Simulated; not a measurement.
**HGe–PH, doublet: vertical spin and charge gaps**

Geometry (PBE0/def2-TZVP stationary point for this spin, not checked as a minimum):

```yaml
atoms:
  - { symbol: Ge, position_ang: [0.0000, -0.0562, 0.6389] }
  - { symbol: P, position_ang: [0.0000, 0.1316, -1.4889] }
  - { symbol: H, position_ang: [0.0000, 1.2721, 1.4631] }
  - { symbol: H, position_ang: [0.0000, -1.2656, -1.7544] }
```

Basis cc-pVDZ. Correlated methods freeze the noble-gas cores and the filled d shells of p-block atoms. Prefix R: restricted or restricted open-shell reference; prefix U: unrestricted. Active spaces: valence = (11e, 10o) chosen from the atoms' valence shells. No spin–orbit coupling is included, and no scalar relativity.

Gaps are energies of the second state less the first, at fixed atoms, for a selection of the levels run; each method lands on the state that its own search finds for that charge and spin.

Unrestricted rows (U, and Kohn–Sham where it breaks symmetry) aren't spin-pure: their determinants' ⟨S²⟩ exceeds S(S+1) by up to 0.47, so they mix in states of higher spin. For open shells CISD is restricted-active-space CI with the open shells as a complete middle space. A value is left out where its run failed or describes another state than the reference as far as symmetry and spin tell, or, spin-broken singlets apart, can't be checked.

Quartet less doublet: 2.078 eV at UCCSDT(Q).

```tsv
level	gap (eV)	error (meV)	⟨S²⟩ where 0.1 over S(S+1) (first / second)
UHF	1.161	-917	1.22 / –
UMP2	1.653	-425	1.22 / –
CISD	1.726	-352	– / –
UCCSD	1.898	-180	1.22 / –
UCCSD(T)	2.019	-59	1.22 / –
BCCD(T)	2.054	-24	– / –
UCCSDT	2.058	-20	1.22 / –
CASSCF (valence space)	2.045	-33	– / –
NEVPT2 (valence space)	2.138	60	– / –
MRCISD (valence space)	2.093	15	– / –
MRCISD+Q (valence space)	2.096	18	– / –
PBE	2.195	117	– / –
r2SCAN	1.962	-116	– / –
PBE0	1.970	-108	– / –
B3LYP	2.159	81	– / –
r2SCANh	1.894	-184	– / –
wB97M-V	2.073	-5	– / –
B2PLYP	2.129	51	– / –
RPA-PBE	2.169	91	– / –
```

PBE gives 8.849 eV for removing an electron, to the triplet. Estimate what UCCSDT(Q) gives in cc-pVDZ.

UCCSDT(Q) in cc-pVDZ gives 8.641 eV, so against it PBE is off by 0.208 eV, of which a good part can be the reference's own basis and frozen-core error.

| level | gap (eV) | error (meV) | ⟨S²⟩ where 0.1 over S(S+1) (first / second) |
| --- | --- | --- | --- |
| UMP2 | 8.278 | -363 | 1.22 / – |
| UCCSD | 8.501 | -140 | 1.22 / – |
| BCCD(T) | 8.624 | -17 | – / – |
| NEVPT2 (valence space) | 8.543 | -98 | – / – |
| MRCISD (valence space) | 8.561 | -80 | – / – |
| MRCISD+Q (valence space) | 8.647 | 6 | – / – |
| r2SCAN | 8.871 | 230 | – / – |
| B3LYP | 8.815 | 174 | – / – |
| RPA-PBE | 8.765 | 124 | – / – |

In so small a basis the reference is far from its limit while semilocal and hybrid functionals are nearer theirs (RPA and double hybrids share part of the reference's basis error), so the functionals' errors here hold much of the reference's basis and frozen-core error, which can add to them or hide them.

Full CI isn't at hand for all of this; UCCSDT(Q) serves as the reference, and is uncertain by the last step of the cluster series or more. The frozen core follows each run's orbitals, which can shift R against U totals by a few meV for light atoms and by up to 0.1 eV past Ca.

Timing: 110 timed runs behind this (inputs of 4 atoms) took 0.63 to 32 s of wall time each (median 3.5 s), on one thread of Intel Xeon 6975P-C. For example: PBE/cc-pVDZ (6 runs), 0.93 to 4.1 s each; PBE0/cc-pVDZ (7 runs), 0.9 to 6 s each; r2SCANh/cc-pVDZ (2 runs), 2.3 to 3.6 s each; B97M-V/cc-pVDZ, 4 s; CCSD(T)/cc-pVDZ (12 runs), 1.6 to 16 s each; CCSDT(Q)/cc-pVDZ (12 runs), 10 to 32 s each. Launch command: `dft run in.yaml --threads 1 --pin off --events-out ev --progress --plain --max-ram 2393MiB`. Each time covers all that its run computed. The hosts were shared with other jobs. The program was a development build.
